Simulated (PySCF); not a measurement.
Method: ωB97X-D3(BJ)/def2-TZVP // PBE0-D3(BJ)/def2-TZVP (PySCF 2.14.0). Gas-phase values, no solvent. Excitations are Tamm–Dancoff values on a coarser integration grid. The basis has no diffuse functions, so Rydberg states are missing or too high.

Reference species (SMILES): `C=C=CBr` (neutral, multiplicity 1).

The HOMO–LUMO gap comes out as 10.73 eV. The S1–T1 gap (TDA) is 0.45 eV, the HOMO is -9.61 eV and the T1 excitation (TDA) is 4.47 eV.

After one change: the HOMO–LUMO gap rises by 1.38 eV; the S1–T1 gap (TDA) rises by 0.72 eV; the HOMO hardly moves; the T1 excitation (TDA) goes up by 0.31 eV.

Task: Name the change that produced these shifts. The new species is one of these.
A. `C#CC=C=C`
B. `C=C=CCl`
C. `C=C=CC`
D. `C=C=[CH][AlH2]`

Result: C, `C=C=CC`
